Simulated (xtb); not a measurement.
C₂H₄NO, charge +1, singlet, at a GFN2-xTB geometry of the parent state (a state made from the parent by changing its charge); xtb with GFN2-xTB.

The xtb input:
```
$ xtb mol.xyz --gfn 2 --chrg 1 --uhf 0 --json

# file mol.xyz
8

O      0.32110613     1.27946334     0.38290945
C     -0.07152129     0.13590853     0.02919906
N      0.98097901    -0.77888988    -0.45034161
C     -1.32792987    -0.37556948     0.02513769
H      0.80110933    -1.73036322    -0.14616487
H     -1.53323136    -1.38272268    -0.31366156
H     -2.17708968     0.23305976     0.29417115
H      1.87021653    -0.46548576    -0.07124953
```

What the program printed (banner, timings and long lists left out):

```
   ID    Z sym.   atoms
    1    8 O      1
    2    6 C      2, 4
    3    7 N      3
    4    1 H      5-8

           -------------------------------------------------
          |                Calculation Setup                |
           -------------------------------------------------

           -------------------------------------------------
          |                 G F N 2 - x T B                 |
           -------------------------------------------------

          ...................................................
          :                      SETUP                      :
          :.................................................:
          :  # basis functions                  20          :
          :  # atomic orbitals                  20          :
          :  # shells                           12          :
          :  # electrons                        22          :
          :  max. iterations                   250          :
          :  Hamiltonian                  GFN2-xTB          :
          :  restarted?                      false          :
          :  GBSA solvation                  false          :
          :  PC potential                    false          :
          :  electronic temp.          300.0000000     K    :
          :  accuracy                    1.0000000          :
          :  -> integral cutoff          0.2500000E+02      :
          :  -> integral neglect         0.1000000E-07      :
          :  -> SCF convergence          0.1000000E-05 Eh   :
          :  -> wf. convergence          0.1000000E-03 e    :
          :  Broyden damping             0.4000000          :
          :  net charge                          1          :
          :  unpaired electrons                  0          :
          ...................................................

 iter      E             dE          RMSdq      gap      omega  full diag
   1    -12.3567648 -0.123568E+02  0.836E+00    1.22       0.0  T
   2    -12.5430784 -0.186314E+00  0.845E+00    1.20       1.0  T
   3    -12.7125098 -0.169431E+00  0.583E+00    0.63       1.0  T
   4    -12.3744907  0.338019E+00  0.722E+00    0.71       1.0  T
   5    -12.7386465 -0.364156E+00  0.383E+00    1.03       1.0  T
   6    -12.7690023 -0.303558E-01  0.296E+00    0.53       1.0  T
   7    -12.7857320 -0.167296E-01  0.241E+00    0.39       1.0  T
   8    -12.7932881 -0.755611E-02  0.214E+00    0.30       1.0  T
   9    -12.7878119  0.547616E-02  0.232E+00    0.31       1.0  T
  10    -12.7610054  0.268066E-01  0.320E+00    0.68       1.0  T
  11    -12.5329528  0.228053E+00  0.701E+00    0.40       1.0  T
  12    -12.6527978 -0.119845E+00  0.542E+00    0.24       1.0  T
  13    -12.6558843 -0.308647E-02  0.538E+00    0.24       1.0  T
  14    -12.6709815 -0.150972E-01  0.515E+00    0.23       1.0  T
  15    -12.7958338 -0.124852E+00  0.256E+00    0.16       1.0  T
  16    -12.8250843 -0.292506E-01  0.108E+00    0.16       1.0  T
  17    -12.8234882  0.159615E-02  0.137E+00    0.14       1.0  T
  18    -12.8169416  0.654661E-02  0.167E+00    0.14       1.0  T
  19    -12.8129530  0.398855E-02  0.189E+00    0.14       1.0  T
  20    -12.8206055 -0.765252E-02  0.141E+00    0.15       1.0  T
  21    -12.8235704 -0.296490E-02  0.103E+00    0.16       1.0  T
  22    -12.8244006 -0.830123E-03  0.702E-01    0.17       1.0  T
  23    -12.8254483 -0.104777E-02  0.454E-01    0.18       1.0  T
  24    -12.8261786 -0.730307E-03  0.224E-01    0.19       1.0  T
  25    -12.8263229 -0.144269E-03  0.121E-01    0.19       1.0  T
  26    -12.8263340 -0.111073E-04  0.834E-02    0.20       1.0  T
  27    -12.8263148  0.192243E-04  0.778E-02    0.20       1.0  T
  28    -12.8263230 -0.816695E-05  0.666E-02    0.20       1.0  T
  29    -12.8263407 -0.176948E-04  0.416E-02    0.20       1.0  T
  30    -12.8263470 -0.630370E-05  0.263E-02    0.20       1.3  T
  31    -12.8263498 -0.278868E-05  0.103E-02    0.20       3.4  T
  32    -12.8263500 -0.252042E-06  0.321E-03    0.20      11.0  T
  33    -12.8263500 -0.216741E-07  0.215E-03    0.20      16.5  T
  34    -12.8263501 -0.282774E-07  0.162E-04    0.20     218.6  T
  35    -12.8263501  0.345514E-09  0.273E-04    0.20     129.5  T

   *** convergence criteria satisfied after 35 iterations ***

         :::::::::::::::::::::::::::::::::::::::::::::::::::::
         ::                     SUMMARY                     ::
         :::::::::::::::::::::::::::::::::::::::::::::::::::::
         :: total energy             -12.678560907887 Eh    ::
         :: gradient norm              0.143855069106 Eh/a0 ::
         :: HOMO-LUMO gap              0.199656984023 eV    ::
         ::.................................................::
         :: SCC energy               -12.826349527826 Eh    ::
         :: -> isotropic ES            0.141037933643 Eh    ::
         :: -> anisotropic ES         -0.012718181421 Eh    ::
         :: -> anisotropic XC          0.011038695917 Eh    ::
         :: -> dispersion             -0.002486291723 Eh    ::
         :: repulsion energy           0.147788619939 Eh    ::
         :: add. restraining           0.000000000000 Eh    ::
         :: total charge               1.000000000492 e     ::
         :::::::::::::::::::::::::::::::::::::::::::::::::::::

           -------------------------------------------------
          |                Property Printout                |
           -------------------------------------------------

    * Orbital Energies and Occupations

         #    Occupation            Energy/Eh            Energy/eV
      -------------------------------------------------------------
         1        2.0000           -0.9791299             -26.6435
         2        2.0000           -0.9350698             -25.4445
         3        2.0000           -0.9068477             -24.6766
         4        2.0000           -0.8379112             -22.8007
         5        2.0000           -0.8203215             -22.3221
         6        2.0000           -0.8073874             -21.9701
         7        2.0000           -0.8060195             -21.9329
         8        2.0000           -0.7601518             -20.6848
         9        2.0000           -0.7522207             -20.4690
        10        2.0000           -0.7035340             -19.1441
        11        1.9588           -0.6861824             -18.6720 (HOMO)
        12        0.0412           -0.6788452             -18.4723 (LUMO)
        13                         -0.4735743             -12.8866
        14                         -0.2425530              -6.6002
        15                         -0.1503809              -4.0921
        16                         -0.1175554              -3.1988
        17                         -0.0656183              -1.7856
        18                         -0.0173686              -0.4726
        19                          0.1408435               3.8325
        20                          0.3099263               8.4335
      -------------------------------------------------------------
                  HL-Gap            0.0073373 Eh            0.1997 eV
             Fermi-level           -0.6825138 Eh          -18.5721 eV

     #   Z          covCN         q      C6AA      α(0)
     1   8 O        0.857    -0.150    17.275     5.573
     2   6 C        2.742     0.295    21.991     7.678
     3   7 N        2.633    -0.157    24.403     7.337
     4   6 C        2.840     0.039    27.118     8.534
     5   1 H        0.860     0.258     0.852     1.446
     6   1 H        0.925     0.211     1.045     1.599
     7   1 H        0.926     0.226     0.975     1.544
     8   1 H        0.860     0.278     0.784     1.387

 Mol. C6AA /au·bohr⁶  :        517.591516
 Mol. C8AA /au·bohr⁸  :      11685.606432
 Mol. α(0) /au        :         35.097284

Wiberg/Mayer (AO) data.
largest (>0.10) Wiberg bond orders for each atom

 ---------------------------------------------------------------------------
     #   Z sym  total        # sym  WBO       # sym  WBO       # sym  WBO
 ---------------------------------------------------------------------------
     1   8 O    2.228 --     2 C    1.597     3 N    0.367     4 C    0.229
     2   6 C    3.961 --     1 O    1.597     4 C    1.287     3 N    1.071
     3   7 N    3.491 --     2 C    1.071     5 H    0.914     8 H    0.906
                             1 O    0.367     4 C    0.211
     4   6 C    3.598 --     2 C    1.287     6 H    0.936     7 H    0.927
                             1 O    0.229     3 N    0.211
     5   1 H    0.933 --     3 N    0.914
     6   1 H    0.955 --     4 C    0.936
     7   1 H    0.948 --     4 C    0.927
     8   1 H    0.923 --     3 N    0.906
 ---------------------------------------------------------------------------

Topologies differ in total number of bonds
Writing topology from bond orders to xtbtopo.mol

molecular dipole:
                 x           y           z       tot (Debye)
 q only:       -0.689      -1.624      -0.065
   full:       -0.701      -1.854       0.122       5.048
molecular quadrupole (traceless):
                xx          xy          yy          xz          yz          zz
 q only:        7.688      -1.032      -1.367      -0.331       0.287      -6.320
  q+dip:        8.644      -1.373      -1.215      -0.028      -0.215      -7.429
   full:        7.786      -1.591      -2.034       0.055      -0.869      -5.751

           -------------------------------------------------
          | TOTAL ENERGY              -12.678560907887 Eh   |
          | GRADIENT NORM               0.143855069106 Eh/α |
          | HOMO-LUMO GAP               0.199656984023 eV   |
           -------------------------------------------------

normal termination of xtb
```
